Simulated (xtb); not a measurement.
# C4H8S (SMILES CCCC=S), run twice

Aim: a single-point energy of C4H8S at GFN1-xTB.

The calculation is run with xtb 6.7.1.

2 further runs of the same task are left out: 1 that didn't finish, 1 set aside as unsound or not needed.

## Step 1: The molecule

C4H8S: 13 atoms, total charge 0, spin state singlet. As SMILES, `CCCC=S`. The shape is that of a GFN2-xTB optimisation. This is one conformer, not always the lowest.

Bond lengths: C1–C2 1.522 Å, C2–C3 1.539 Å, C3–C4 1.487 Å, C4–S5 1.615 Å, C1–H6 1.087 Å, C1–H7 1.089 Å, C1–H8 1.088 Å, C2–H9 1.091 Å, C2–H10 1.091 Å, C3–H11 1.092 Å, C3–H12 1.093 Å, C4–H13 1.086 Å. Some angles: C1–C2–C3 111.8°, C2–C3–C4 111.2°, C3–C4–S5 123.9°, C1–C2–H9 109.7°, C1–C2–H10 109.8°, C3–C2–H9 108.6°, C3–C2–H10 108.6°, C2–C1–H6 110.3°, C2–C1–H7 110.7°, C2–C1–H8 110.6°.

## Step 2: Try one

.CHRG reads:

```
0
```

.UHF reads:

```
0
```

mol.xyz reads:

```xyz
13
start
C     -1.453640     0.043640     0.471870
C     -0.011690     0.366030     0.838600
C      0.987170    -0.464520     0.013860
C      0.918550    -0.110880    -1.428460
S      1.358860     1.324170    -2.025450
H     -2.138020     0.611970     1.096870
H     -1.659390    -1.015680     0.614520
H     -1.649530     0.295600    -0.568120
H      0.154150     0.159950     1.897270
H      0.186030     1.424760     0.661850
H      0.783850    -1.527990     0.154230
H      1.992220    -0.244370     0.383580
H      0.531450    -0.862680    -2.110620
```

Launch:

```bash
$ xtb mol.xyz --gfn1 --sp --iterations 3 > mol.out 2> xtb.err
```

What it wrote:

```text
* xtb version 6.7.1
   ID    Z sym.   atoms
    1    6 C      1-4
    2   16 S      5
    3    1 H      6-13

           -------------------------------------------------
          |                Calculation Setup                |
           -------------------------------------------------

          program call               : xtb mol.xyz --gfn1 --sp --iterations 3
          coordinate file            : mol.xyz
          omp threads                :                     1

########################################################################
[WARNING] Please study the warnings concerning your input carefully
-1- prog_main_parseArguments: The use of '--gfn1' is discouraged, please use '--gfn 1' next time
########################################################################

           -------------------------------------------------
          |                 G F N 1 - x T B                 |
           -------------------------------------------------

[... 2 lines left out ...]
        zeta-weighting                 0.000000
[... 33 lines left out ...]
          :  -> SCF convergence          0.1000000E-05 Eh   :
          :  -> wf. convergence          0.2000000E-04 e    :
[... 10 lines left out ...]
   *** convergence criteria cannot be satisfied within 3 iterations ***
[... 1 line left out ...]
         #    Occupation            Energy/Eh            Energy/eV
      -------------------------------------------------------------
         1        2.0000           -0.8818313             -23.9959
       ...           ...                  ...                  ...
         9        2.0000           -0.5200441             -14.1511
        10        2.0000           -0.4989436             -13.5769
        11        2.0000           -0.4927119             -13.4074
[... 8 lines of this table left out ...]
        20                         -0.1076645              -2.9297
       ...                                ...                  ...
        41                          0.5288053              14.3895
      -------------------------------------------------------------
                  HL-Gap            0.1052115 Eh            2.8629 eV
             Fermi-level           -0.3607680 Eh           -9.8170 eV

 SCC (total)                   0 d,  0 h,  0 min,  0.024 sec
 SCC setup                      ...        0 min,  0.000 sec (  0.774%)
 Dispersion                     ...        0 min,  0.000 sec (  0.367%)
 classical contributions        ...        0 min,  0.000 sec (  0.151%)
 integral evaluation            ...        0 min,  0.007 sec ( 28.384%)
 iterations                     ...        0 min,  0.002 sec ( 10.196%)
 molecular gradient             ...        0 min,  0.014 sec ( 58.362%)
 printout                       ...        0 min,  0.000 sec (  1.628%)

########################################################################
[ERROR] Program stopped due to fatal error
-3- Single point calculation terminated
-2- xtb_calculator_singlepoint: Electronic structure method terminated
-1- scf: Self consistent charge iterator did not converge
########################################################################
```

Standard error:

```text
ERROR STOP
Error termination. Backtrace:
abnormal termination of xtb
```

It took 0.14 s on 1 thread of Intel Xeon at 2.50GHz (Skylake/Cascade Lake), shared host.

## Step 3: What went wrong

No converged result was reached.

The log says `1- scf: Self consistent charge iterator did not converge`. In place of `xtb mol.xyz --gfn1 --sp --iterations 3 > mol.out 2> xtb.err` the sound input has `xtb struc.xyz --sp --gfn 1 --iterations 12 --uhf 0 | tee run.log`. 

## Step 4: Second attempt

struc.xyz reads:

```xyz
13
start
C     -1.453640     0.043640     0.471870
C     -0.011690     0.366030     0.838600
C      0.987170    -0.464520     0.013860
C      0.918550    -0.110880    -1.428460
S      1.358860     1.324170    -2.025450
H     -2.138020     0.611970     1.096870
H     -1.659390    -1.015680     0.614520
H     -1.649530     0.295600    -0.568120
H      0.154150     0.159950     1.897270
H      0.186030     1.424760     0.661850
H      0.783850    -1.527990     0.154230
H      1.992220    -0.244370     0.383580
H      0.531450    -0.862680    -2.110620
```

Launch:

```bash
$ xtb struc.xyz --sp --gfn 1 --iterations 12 --uhf 0 | tee run.log
```

What it wrote:

```text
* xtb version 6.7.1
[...]
          :  # basis functions                  42          :
[...]
          :  # electrons                        30          :
[...]
          :  Hamiltonian                  GFN1-xTB          :
[...]
          :  net charge                          0          :
          :  unpaired electrons                  0          :
[...]
   *** convergence criteria satisfied after 11 iterations ***
[...]
         ::                     SUMMARY                     ::
         :::::::::::::::::::::::::::::::::::::::::::::::::::::
         :: total energy             -16.423158512633 Eh    ::
         :: gradient norm              0.014742162473 Eh/a0 ::
         :: HOMO-LUMO gap              2.105459082933 eV    ::
         ::.................................................::
         :: SCC energy               -16.621930080951 Eh    ::
         :: -> electrostatic           0.006116190974 Eh    ::
         :: repulsion energy           0.203684463555 Eh    ::
         :: dispersion energy         -0.004912895237 Eh    ::
         :: halogen bond corr.         0.000000000000 Eh    ::
         :: add. restraining           0.000000000000 Eh    ::
         :: total charge               0.000000000000 e     ::
         :::::::::::::::::::::::::::::::::::::::::::::::::::::
[...]
        15        2.0000           -0.3856425             -10.4939 (HOMO)
        16                         -0.3082683              -8.3884 (LUMO)
[...]
     #   Z sym  total        # sym  WBO       # sym  WBO       # sym  WBO
 ---------------------------------------------------------------------------
     1   6 C    3.997 --     2 C    1.020     7 H    0.987     8 H    0.987
                             6 H    0.986
     2   6 C    3.996 --     1 C    1.020     9 H    0.980    10 H    0.978
                             3 C    0.973
     3   6 C    3.998 --     4 C    1.041    11 H    0.977     2 C    0.973
                            12 H    0.959
     4   6 C    3.966 --     5 S    1.912     3 C    1.041    13 H    0.978
     5  16 S    2.057 --     4 C    1.912
     6   1 H    1.005 --     1 C    0.986
     7   1 H    1.004 --     1 C    0.987
     8   1 H    1.007 --     1 C    0.987
     9   1 H    1.006 --     2 C    0.980
    10   1 H    1.017 --     2 C    0.978
[...]
          | TOTAL ENERGY              -16.423158512633 Eh   |
          | GRADIENT NORM               0.014742162473 Eh/α |
          | HOMO-LUMO GAP               2.105459082933 eV   |
           -------------------------------------------------
[...]
```

Standard error:

```text
normal termination of xtb
```

Run time: 0.09 s. Hardware: 1 thread of Intel Xeon at 2.50GHz (Skylake/Cascade Lake), shared host.

## Step 5: Outcome

At GFN1-xTB:

| quantity | value |
| --- | --- |
| total energy | -16.42316 Eh |
| dipole moment | 2.10 D |
| HOMO energy | -10.49 eV |
| LUMO energy | -8.39 eV |
| HOMO–LUMO gap | 2.11 eV |
| dispersion energy | -12.90 kJ/mol |
